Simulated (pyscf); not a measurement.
## Routes from C₂H₅GaO₂ (SMILES [OH][Ga]1[CH2]C[O]1)

Candidate steps break at most two bonds and form at most two. Each was searched with GFN2-xTB (tblite) first. Structures and frequencies: ωB97X-D3(BJ)/def2-SVP in PySCF. Energies: ωB97M-D3(BJ)/def2-TZVP, kcal/mol, from the reactant's lowest minimum found, singlet surface; ΔG‡ with ideal gas, 1 atm, RRHO with modes under 100 cm⁻¹ raised to 100, one conformer, R ln 2 for chiral ones without a mode under 150 cm⁻¹.

| products | type | ΔE‡ | ΔE | ΔG‡ 298 K | ΔG‡ 900 K | ν‡ (cm⁻¹) |
|---|---|---|---|---|---|---|
| O=Ga–OH + H₂C=CH₂ | cycloreversion | 44.7 | +42.4 | 41.8 | 39.7 | 336i |
| H₃C–CH₂–O–Ga=O | rearrangement | 71.6 | +26.2 | 69.0 | 70.7 | 1804i |

Row 1: On the product side the descent ends in a bound adduct (not fully relaxed), 9.7 kcal/mol under the separated species and 9.5 kcal/mol under the saddle at ωB97X-D3(BJ)/def2-TZVP. 

Plain bond fissions and candidates not yet searched are not listed, and one of them may be faster. Each barrier is that of the saddle found; lower ones may exist. Elements up to Kr have no core potential and no relativistic terms here.
